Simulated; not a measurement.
**The pair FH···CHN: a pair, distance and turn**

Aim: map the energy of the pair FH···CHN over two coordinates, and find its wells, ridges and stiffness.

Method: RKS wB97X-V/def2-SVPD; program: unnamed code.

### 1 Where the work starts

5 atoms, charge 0, spin multiplicity 1.

Atoms are counted from 1 here; the program's logs count them from 0.

Bond lengths: F1–H2 0.952 Å, C3–N4 1.161 Å, C3–H5 1.086 Å. Angles: N4–C3–H5 179.7°.

As a file:

| atom | x (Å) | y (Å) | z (Å) |
| --- | --- | --- | --- |
| F1 | 0.0829 | -0.1071 | -2.4924 |
| H2 | 0.0593 | -0.0611 | -1.5419 |
| C3 | -0.0507 | 0.0563 | 1.3698 |
| N4 | 0.0072 | 0.0183 | 0.2104 |
| H5 | -0.0988 | 0.0937 | 2.4541 |

This geometry comes from a loose relaxation at PBE in a small basis, which is not shown.

### 2 Relaxing the molecule

input.yaml

```yaml
crystal:
  periodic: [false, false, false]
  atoms:
    - { symbol: F, position_ang: [0.082928, -0.107147, -2.492438] }
    - { symbol: H, position_ang: [0.059321, -0.061107, -1.541934] }
    - { symbol: C, position_ang: [-0.050672, 0.056302, 1.369787] }
    - { symbol: "N", position_ang: [0.007215, 0.018292, 0.210365] }
    - { symbol: H, position_ang: [-0.098792, 0.093659, 2.454121] }
basis:
  gaussian: { orbitals: def2-SVPD }
hamiltonian:
  xc: { name: wB97X-V }
output:
  forces: true
relax:
  f_tol: 0.003
  max_steps: 120
```

The run is started by

```bash
$ dft run input.yaml --threads 1 --pin off --max-ram 2560MiB --backend cpu --events-out ev --progress --plain --runs-dir out
```

The log of the run:

```text
Warning: RAYON_NUM_THREADS=1 ignored (pool sized by the plan → 1); use --threads N
The last accepted step is kept in <dir> (removed where the run ends without a failure and the disk answers)
Engine: dft, x86_64-unknown-linux-gnu
Functional definition: wB97X-V
  parameter omega = 0.3/bohr
  parameter cx = 0.167
  parameter cx1 = 0.603
  parameter cx2 = 1.194
  parameter css0 = 0.556
  parameter css1 = -0.257
  parameter cos0 = 1.219
  parameter cos1 = -1.850
  parameter b = 6.0
  parameter c = 0.01
  exchange = spin_sum(e_x_unif_sr(omega)*poly(b97_u_x, 1 - cx, cx1, cx2)) + cx*exact_x_sr(omega) + exact_x_lr(omega)
  correlation = spin_sum(e_c_pw_same_spin*poly(b97_u_same, css0, css1))
      + integral(e_c_pw_opposite_spin*poly(b97_u_opposite, cos0, cos1)) + vv10(b, c)
657 factors; their error is unknown
250 factors; integrals over basis functions are off by at most 1.7e-5 eV
mean field evaluation 1: about -5267.2827 eV, gradient 3.9e1 eV
mean field evaluation 2: about -5266.3452 eV, gradient 4.8e1 eV
mean field evaluation 4: about -5270.2288 eV, gradient 2.8e0 eV
mean field evaluation 8: about -5270.2499 eV, gradient 1.8e-2 eV
mean field -5270.24990618 eV, -193.6781117483 hartree, gradient 2.2e-5 eV, S^2 0.000000; 0 other end points of the search recorded, 0 dependent functions left out
the calculation of the forces begins
reference -5270.24990447 eV, -193.6781116856 hartree; 12, 12 occupied and 67, 67 virtual orbitals, 657 factors
relax step   1: F+E_penalty+E_count = -5270.24990618 eV  Δ(F+E_penalty+E_count) = +0.000e0 eV  max|allowed force component| = 1.682e0 eV/Å  Δτ_max = 0.0000 Å  (26 SCF iters, accepted)
these checks for a lower state are left out or cut short: starts, cluster_reference, orbital_swaps, neighbouring_geometries, increment
657 factors; their error is unknown
250 factors; integrals over basis functions are off by at most 1.7e-5 eV
mean field evaluation 16: about -5270.2588 eV, gradient 7.4e-3 eV
mean field -5270.26520937 eV, -193.6786741302 hartree, gradient 6.2e-6 eV, S^2 0.000000; 0 other end points of the search recorded, 0 dependent functions left out
the calculation of the forces begins
reference -5270.26520766 eV, -193.6786740673 hartree; 12, 12 occupied and 67, 67 virtual orbitals, 657 factors
relax step   2: F+E_penalty+E_count = -5270.26520937 eV  Δ(F+E_penalty+E_count) = -1.530e-2 eV  max|allowed force component| = 3.104e-1 eV/Å  Δτ_max = 0.0138 Å  (33 SCF iters, accepted)
these checks for a lower state are left out or cut short: starts, cluster_reference, orbital_swaps, neighbouring_geometries, increment
657 factors; their error is unknown
250 factors; integrals over basis functions are off by at most 1.7e-5 eV
mean field -5270.26680354 eV, -193.6787327150 hartree, gradient 6.3e-6 eV, S^2 0.000000; 0 other end points of the search recorded, 0 dependent functions left out
the calculation of the forces begins
reference -5270.26680183 eV, -193.6787326521 hartree; 12, 12 occupied and 67, 67 virtual orbitals, 657 factors
relax step   3: F+E_penalty+E_count = -5270.26680354 eV  Δ(F+E_penalty+E_count) = -1.594e-3 eV  max|allowed force component| = 4.895e-2 eV/Å  Δτ_max = 0.0139 Å  (33 SCF iters, accepted)
these checks for a lower state are left out or cut short: starts, cluster_reference, orbital_swaps, neighbouring_geometries, increment
657 factors; their error is unknown
250 factors; integrals over basis functions are off by at most 1.7e-5 eV
mean field evaluation 32: about -5270.2670 eV, gradient 3.0e-5 eV
mean field -5270.26698673 eV, -193.6787394472 hartree, gradient 6.4e-6 eV, S^2 0.000000; 0 other end points of the search recorded, 0 dependent functions left out
the calculation of the forces begins
reference -5270.26698502 eV, -193.6787393842 hartree; 12, 12 occupied and 67, 67 virtual orbitals, 657 factors
relax step   4: F+E_penalty+E_count = -5270.26698673 eV  Δ(F+E_penalty+E_count) = -1.832e-4 eV  max|allowed force component| = 1.937e-2 eV/Å  Δτ_max = 0.0103 Å  (33 SCF iters, accepted)
these checks for a lower state are left out or cut short: starts, cluster_reference, orbital_swaps, neighbouring_geometries, increment
657 factors; their error is unknown
250 factors; integrals over basis functions are off by at most 1.7e-5 eV
mean field -5270.26700177 eV, -193.6787399999 hartree, gradient 6.4e-6 eV, S^2 0.000000; 0 other end points of the search recorded, 0 dependent functions left out
the calculation of the forces begins
reference -5270.26700006 eV, -193.6787399368 hartree; 12, 12 occupied and 67, 67 virtual orbitals, 657 factors
relax step   5: F+E_penalty+E_count = -5270.26700177 eV  Δ(F+E_penalty+E_count) = -1.504e-5 eV  max|allowed force component| = 9.522e-3 eV/Å  Δτ_max = 0.0021 Å  (35 SCF iters, accepted)
these checks for a lower state are left out or cut short: starts, cluster_reference, orbital_swaps, neighbouring_geometries, increment
657 factors; their error is unknown
250 factors; integrals over basis functions are off by at most 1.7e-5 eV
mean field -5270.26700744 eV, -193.6787402082 hartree, gradient 6.4e-6 eV, S^2 0.000000; 0 other end points of the search recorded, 0 dependent functions left out
the calculation of the forces begins
reference -5270.26700573 eV, -193.6787401452 hartree; 12, 12 occupied and 67, 67 virtual orbitals, 657 factors
relax step   6: F+E_penalty+E_count = -5270.26700744 eV  Δ(F+E_penalty+E_count) = -5.670e-6 eV  max|allowed force component| = 7.034e-3 eV/Å  Δτ_max = 0.0018 Å  (35 SCF iters, accepted)
these checks for a lower state are left out or cut short: starts, cluster_reference, orbital_swaps, neighbouring_geometries, increment
657 factors; their error is unknown
250 factors; integrals over basis functions are off by at most 1.7e-5 eV
mean field -5270.26701239 eV, -193.6787403901 hartree, gradient 6.4e-6 eV, S^2 0.000000; 0 other end points of the search recorded, 0 dependent functions left out
the calculation of the forces begins
reference -5270.26701068 eV, -193.6787403271 hartree; 12, 12 occupied and 67, 67 virtual orbitals, 657 factors
relax step   7: F+E_penalty+E_count = -5270.26701239 eV  Δ(F+E_penalty+E_count) = -4.950e-6 eV  max|allowed force component| = 6.408e-4 eV/Å  Δτ_max = 0.0013 Å  (34 SCF iters, accepted)
657 factors; their error is unknown
250 factors; integrals over basis functions are off by at most 1.7e-5 eV
mean field evaluation 64: about -5270.2608 eV, gradient 5.8e-2 eV
mean field -5270.26701239 eV, -193.6787403901 hartree, gradient 8.0e-6 eV, S^2 0.000000; 1 other end points of the search recorded, 0 dependent functions left out
the calculation of the forces begins
reference -5270.26701068 eV, -193.6787403271 hartree; 12, 12 occupied and 67, 67 virtual orbitals, 657 factors
Total energy: -5270.26701068 eV, -193.6787403271 hartree
Atom 0 at     0.092128    -0.102075    -2.507924 Å, force     0.000089     0.000077     0.000033 eV/Å
Atom 1 at     0.057868    -0.063884    -1.571950 Å, force    -0.000135    -0.000125    -0.000109 eV/Å
Atom 2 at    -0.050857     0.056255     1.382948 Å, force     0.000075     0.000031     0.000641 eV/Å
Atom 3 at    -0.008600     0.009608     0.235416 Å, force     0.000021     0.000026    -0.000509 eV/Å
Atom 4 at    -0.090539     0.100096     2.461411 Å, force    -0.000050    -0.000009    -0.000055 eV/Å
Dipole moment:    -0.046264     0.051249     1.259177 e Å
```

Run time: 27 s. Hardware: 1 thread of Intel Xeon Platinum 8375C at 2.90GHz (Ice Lake), shared host; peak memory 0.18 GiB.

Step by step:

```csv
step,energy from step 1 (eV),largest force component (eV/Å)
1,0.0000,1.6820
2,-0.0153,0.3104
3,-0.0169,0.0490
4,-0.0171,0.0194
5,-0.0171,0.0095
6,-0.0171,0.0070
7,-0.0171,0.0006
```

Bond lengths before and after, largest changes first:

```
 bond  before (Å)  after (Å)  change (Å)
F1–H2       0.952      0.937      -0.015
C3–N4       1.161      1.149      -0.012
C3–H5       1.086      1.080      -0.006
```

### 3 Reference: CHN by itself

input.yaml

```yaml
crystal:
  periodic: [false, false, false]
  atoms:
    - { symbol: C, position_ang: [-0.050857, 0.056255, 1.382948] }
    - { symbol: "N", position_ang: [-0.0086, 0.009608, 0.235416] }
    - { symbol: H, position_ang: [-0.090539, 0.100096, 2.461411] }
basis:
  gaussian: { orbitals: def2-SVPD }
hamiltonian:
  xc: { name: wB97X-V }
output:
  forces: true
```

The run is started by

```bash
$ dft run input.yaml --threads 1 --pin off --max-ram 2560MiB --backend cpu --events-out ev --progress --plain --runs-dir out
```

The log of the run:

```text
Warning: RAYON_NUM_THREADS=1 ignored (pool sized by the plan → 1); use --threads N
[... 14 set-up lines as earlier in the session ...]
      + integral(e_c_pw_opposite_spin*poly(b97_u_opposite, cos0, cos1)) + vv10(b, c)
408 factors; their error is unknown
151 factors; integrals over basis functions are off by at most 1.3e-5 eV
mean field evaluation 1: about -2537.2900 eV, gradient 3.1e1 eV
mean field evaluation 2: about -2535.9175 eV, gradient 4.2e1 eV
mean field evaluation 4: about -2539.5074 eV, gradient 9.0e-1 eV
mean field evaluation 8: about -2539.5034 eV, gradient 9.5e-2 eV
mean field -2539.50340462 eV, -93.3250287825 hartree, gradient 1.6e-5 eV, S^2 0.000000; 0 other end points of the search recorded, 0 dependent functions left out
the calculation of the forces begins
reference -2539.50340346 eV, -93.3250287398 hartree; 7, 7 occupied and 41, 41 virtual orbitals, 408 factors
Total energy: -2539.50340346 eV, -93.3250287398 hartree
Atom 0 at    -0.050857     0.056255     1.382948 Å, force    -0.016957     0.018830     0.463101 eV/Å
Atom 1 at    -0.008600     0.009608     0.235416 Å, force     0.016204    -0.017942    -0.441313 eV/Å
Atom 2 at    -0.090539     0.100096     2.461411 Å, force     0.000752    -0.000888    -0.021788 eV/Å
Dipole moment:    -0.023667     0.026135     0.642923 e Å
```

It took 1.2 s on 1 thread of Intel Xeon Platinum 8375C at 2.90GHz (Ice Lake), shared host; peak memory 0.12 GiB.

### 4 The part HF alone

input.yaml

```yaml
crystal:
  periodic: [false, false, false]
  atoms:
    - { symbol: F, position_ang: [0.092128, -0.102075, -2.507924] }
    - { symbol: H, position_ang: [0.057868, -0.063884, -1.57195] }
basis:
  gaussian: { orbitals: def2-SVPD }
hamiltonian:
  xc: { name: wB97X-V }
output:
  forces: true
```

The run is started by

```bash
$ dft run input.yaml --threads 1 --pin off --max-ram 2560MiB --backend cpu --events-out ev --progress --plain --runs-dir out
```

The log of the run:

```text
Warning: RAYON_NUM_THREADS=1 ignored (pool sized by the plan → 1); use --threads N
[... 14 set-up lines as earlier in the session ...]
      + integral(e_c_pw_opposite_spin*poly(b97_u_opposite, cos0, cos1)) + vv10(b, c)
249 factors; their error is unknown
102 factors; integrals over basis functions are off by at most 1.9e-5 eV
mean field evaluation 1: about -2729.1050 eV, gradient 2.8e1 eV
mean field evaluation 2: about -2729.1028 eV, gradient 3.0e1 eV
mean field evaluation 4: about -2730.3509 eV, gradient 2.2e-1 eV
mean field evaluation 8: about -2730.3640 eV, gradient 6.6e-4 eV
mean field -2730.36396817 eV, -100.3390251232 hartree, gradient 1.2e-5 eV, S^2 0.000000; 0 other end points of the search recorded, 0 dependent functions left out
the calculation of the forces begins
reference -2730.36396681 eV, -100.3390250731 hartree; 5, 5 occupied and 26, 26 virtual orbitals, 249 factors
Total energy: -2730.36396681 eV, -100.3390250731 hartree
Atom 0 at     0.092128    -0.102075    -2.507924 Å, force    -0.030398     0.033886     0.830458 eV/Å
Atom 1 at     0.057868    -0.063884    -1.571950 Å, force     0.030398    -0.033886    -0.830458 eV/Å
Dipole moment:    -0.014186     0.015813     0.387547 e Å
```

Run time: 0.51 s. Hardware: 1 thread of Intel Xeon Platinum 8375C at 2.90GHz (Ice Lake), shared host; peak memory 0.097 GiB.

### 5 Setting up the map

The axes are (1) distance N4···H2: 13 values from 1.520 to 2.920 Å; (2) turn of F1, H2 about its own atom H2: 12 values from −180 to 150 °, periodic.

Nothing else is relaxed (both partners rigid). Energies count from the two partners far apart, frozen as in the relaxed pair, each in its own basis (no counterpoise correction). Points are written as (first, second).

Of the runs on the grid, 2 are shown in the steps below; the others differ only in the two coordinates.

### 6 The run at (1.821 Å, 0°)

input.yaml

```yaml
crystal:
  periodic: [false, false, false]
  atoms:
    - { symbol: F, position_ang: [0.092529, -0.102519, -2.518827] }
    - { symbol: H, position_ang: [0.058269, -0.064327, -1.582853] }
    - { symbol: C, position_ang: [-0.050857, 0.056255, 1.382948] }
    - { symbol: "N", position_ang: [-0.0086, 0.009608, 0.235416] }
    - { symbol: H, position_ang: [-0.090539, 0.100096, 2.461411] }
basis:
  gaussian: { orbitals: def2-SVPD }
hamiltonian:
  xc: { name: wB97X-V }
output:
  forces: true
```

The run is started by

```bash
$ dft run input.yaml --threads 1 --pin off --max-ram 2560MiB --backend cpu --events-out ev --progress --plain --runs-dir out
```

The log of the run:

```text
Warning: RAYON_NUM_THREADS=1 ignored (pool sized by the plan → 1); use --threads N
[... 14 set-up lines as earlier in the session ...]
      + integral(e_c_pw_opposite_spin*poly(b97_u_opposite, cos0, cos1)) + vv10(b, c)
657 factors; their error is unknown
249 factors; integrals over basis functions are off by at most 1.8e-5 eV
mean field evaluation 1: about -5267.3067 eV, gradient 3.9e1 eV
mean field evaluation 2: about -5266.5050 eV, gradient 4.7e1 eV
mean field evaluation 4: about -5270.2475 eV, gradient 2.7e0 eV
mean field evaluation 8: about -5270.2669 eV, gradient 1.8e-2 eV
mean field -5270.26691606 eV, -193.6787368499 hartree, gradient 2.2e-5 eV, S^2 0.000000; 0 other end points of the search recorded, 0 dependent functions left out
the calculation of the forces begins
reference -5270.26691434 eV, -193.6787367868 hartree; 12, 12 occupied and 67, 67 virtual orbitals, 657 factors
Total energy: -5270.26691434 eV, -193.6787367868 hartree
Atom 0 at     0.092529    -0.102519    -2.518827 Å, force    -0.000828     0.001095     0.025008 eV/Å
Atom 1 at     0.058269    -0.064327    -1.582853 Å, force     0.000138    -0.000427    -0.007517 eV/Å
Atom 2 at    -0.050857     0.056255     1.382948 Å, force    -0.000073     0.000195     0.004733 eV/Å
Atom 3 at    -0.008600     0.009608     0.235416 Å, force     0.000805    -0.000844    -0.021914 eV/Å
Atom 4 at    -0.090539     0.100096     2.461411 Å, force    -0.000042    -0.000019    -0.000310 eV/Å
Dipole moment:    -0.046167     0.051141     1.256524 e Å
```

Run time: 3 s. Hardware: 1 thread of Intel Xeon Platinum 8375C at 2.90GHz (Ice Lake), shared host; peak memory 0.16 GiB.

On the map this point reads −39 kJ/mol.

### 7 Point (2.760 Å, 60°)

input.yaml: that of step 6 with these lines changed.

```diff
@@ -3,4 +3,4 @@
   atoms:
-    - { symbol: F, position_ang: [0.092529, -0.102519, -2.518827] }
-    - { symbol: H, position_ang: [0.058269, -0.064327, -1.582853] }
+    - { symbol: F, position_ang: [0.881399, 0.130336, -2.97047] }
+    - { symbol: H, position_ang: [0.092751, -0.102452, -2.520445] }
     - { symbol: C, position_ang: [-0.050857, 0.056255, 1.382948] }
```

The run is started by

```bash
$ dft run input.yaml --threads 1 --pin off --max-ram 2560MiB --backend cpu --events-out ev --progress --plain --runs-dir out
```

The log of the run:

```text
Warning: RAYON_NUM_THREADS=1 ignored (pool sized by the plan → 1); use --threads N
[... 14 set-up lines as earlier in the session ...]
      + integral(e_c_pw_opposite_spin*poly(b97_u_opposite, cos0, cos1)) + vv10(b, c)
657 factors; their error is unknown
253 factors; integrals over basis functions are off by at most 1.3e-5 eV
mean field evaluation 1: about -5266.6951 eV, gradient 4.1e1 eV
mean field evaluation 2: about -5265.5149 eV, gradient 5.0e1 eV
mean field evaluation 4: about -5269.9896 eV, gradient 2.5e0 eV
mean field evaluation 8: about -5270.0080 eV, gradient 1.9e-2 eV
mean field -5270.00802550 eV, -193.6692227975 hartree, gradient 2.1e-5 eV, S^2 0.000000; 0 other end points of the search recorded, 0 dependent functions left out
the calculation of the forces begins
reference -5270.00802366 eV, -193.6692227299 hartree; 12, 12 occupied and 67, 67 virtual orbitals, 657 factors
Total energy: -5270.00802366 eV, -193.6692227299 hartree
Atom 0 at     0.881399     0.130336    -2.970470 Å, force    -0.660578    -0.202249     0.238908 eV/Å
Atom 1 at     0.092751    -0.102452    -2.520445 Å, force     0.710453     0.224970    -0.115352 eV/Å
Atom 2 at    -0.050857     0.056255     1.382948 Å, force     0.001582     0.017025     0.314245 eV/Å
Atom 3 at    -0.008600     0.009608     0.235416 Å, force    -0.063902    -0.042723    -0.417197 eV/Å
Atom 4 at    -0.090539     0.100096     2.461411 Å, force     0.012445     0.002977    -0.020604 eV/Å
Dipole moment:    -0.346217    -0.065494     0.894995 e Å
```

Wall time 3.6 s (1 thread of Intel Xeon Platinum 8375C at 2.90GHz (Ice Lake), shared host); peak memory 0.16 GiB.

That is −14 kJ/mol from the zero.

### 8 All points together

115 points were computed, 10 more follow by symmetry, and 31 have no value (skipped by design, atoms too close, or no result). Energies in kJ/mol, from the two partners far apart, frozen as in the relaxed pair, each in its own basis (no counterpoise correction):

| turn of F1, H2 about its own atom H2 (°) ↓, distance N4···H2 (Å) → | 1.520 | 1.564 | 1.634 | 1.721 | 1.821 | 1.931 | 2.051 | 2.179 | 2.314 | 2.456 | 2.605 | 2.760 | 2.920 |
| --- | --- | --- | --- | --- | --- | --- | --- | --- | --- | --- | --- | --- | --- |
| 150 | – | – | – | – | – | – | – | – | 491 | 311 | 188 | 110 | 63 |
| 120 | – | – | – | 580 | 456 | 340 | 240 | 162 | 105 | 66 | 40 | 23 | 13 |
| 90 | 229 | 199 | 158 | 117 | 81 | 52 | 31 | 16 | 6 | 0 | −3 | −5 | −5 |
| 60 | 42 | 31 | 17 | 4 | −6 | −12 | −16 | −18 | −18 | −17 | −15 | −14 | −12 |
| 30 | −13 | −19 | −25 | −29 | −32 | −32 | −31 | −29 | −26 | −24 | −21 | −18 | −15 |
| 0 | −27 | −31 | −35 | −38 | −39 | −38 | −35 | −33 | −29 | −26 | −23 | −20 | −17 |
| −30 | −13 | −19 | −25 | −29 | −32 | −32 | −31 | −29 | −26 | −24 | −21 | −18 | −15 |
| −60 | 42 | 31 | 17 | 4 | −6 | −12 | −16 | −18 | −18 | −17 | −15 | −14 | −12 |
| −90 | 229 | 200 | 159 | 117 | 81 | 53 | 31 | 16 | 6 | 0 | −3 | −5 | −5 |
| −120 | – | – | – | 580 | 456 | 340 | 240 | 162 | 105 | 66 | 40 | 23 | 13 |
| −150 | – | – | – | – | – | – | – | – | 491 | 311 | 188 | 110 | 63 |
| −180 | – | – | – | – | – | – | – | – | – | 544 | 326 | 187 | 104 |

On the same grid, largest force on an atom (eV/Å):

```tsv
turn of F1, H2 about its own atom H2 (°) ↓, distance N4···H2 (Å) →	1.520	1.564	1.634	1.721	1.821	1.931	2.051	2.179	2.314	2.456	2.605	2.760	2.920
150	–	–	–	–	–	–	–	–	15.7	10.7	6.9	4.4	2.9
120	–	–	–	17.3	14.8	11.8	8.8	6.3	4.3	2.9	2.0	1.4	1.1
90	8.6	7.7	6.3	4.8	3.5	2.6	1.8	1.3	1.0	0.9	0.9	0.9	0.9
60	3.1	2.6	2.0	1.4	0.9	0.8	0.8	0.8	0.8	0.8	0.8	0.8	0.8
30	1.5	1.2	0.8	0.5	0.4	0.4	0.5	0.5	0.6	0.6	0.7	0.7	0.7
0	1.2	0.9	0.6	0.2	0.0	0.2	0.4	0.5	0.6	0.6	0.7	0.7	0.7
−30	1.5	1.2	0.8	0.5	0.4	0.4	0.5	0.5	0.6	0.6	0.7	0.7	0.7
−60	3.1	2.6	2.0	1.4	0.9	0.8	0.8	0.8	0.8	0.8	0.8	0.8	0.8
−90	8.6	7.7	6.3	4.8	3.5	2.6	1.8	1.3	1.0	0.9	0.9	0.9	0.9
−120	–	–	–	17.3	14.8	11.8	8.8	6.3	4.3	2.9	2.0	1.4	1.1
−150	–	–	–	–	–	–	–	–	15.7	10.7	6.9	4.4	2.9
−180	–	–	–	–	–	–	–	–	–	16.6	11.0	7.0	4.4
```

### 9 Outcome

| quantity | value |
| --- | --- |
| lowest point | (1.821 Å, 0°), −39 kJ/mol |
| highest computed point (blank points may lie higher) | (1.721 Å, −120°), 619 kJ/mol above the lowest |
| largest force on an atom (eV/Å) | 0.0 at (1.821 Å, 0°) to 17.3 at (1.721 Å, −120°); 0.0 at the lowest point |
| time for the whole task | 7.2 min on 1 thread, shared host |

The lowest computed point is at (1.821 Å, 0°), −39 kJ/mol from the two partners far apart, frozen as in the relaxed pair, each in its own basis (no counterpoise correction). The grid is coarse, so the true minimum lies between grid points and may sit elsewhere than the lowest one. It is the only kind of minimum in the scanned range. The highest computed point, (1.721 Å, −120°), lies 619 kJ/mol above the lowest. Round the minimum the two coordinates are nearly uncoupled. Without a counterpoise correction the wells come out somewhat too deep.
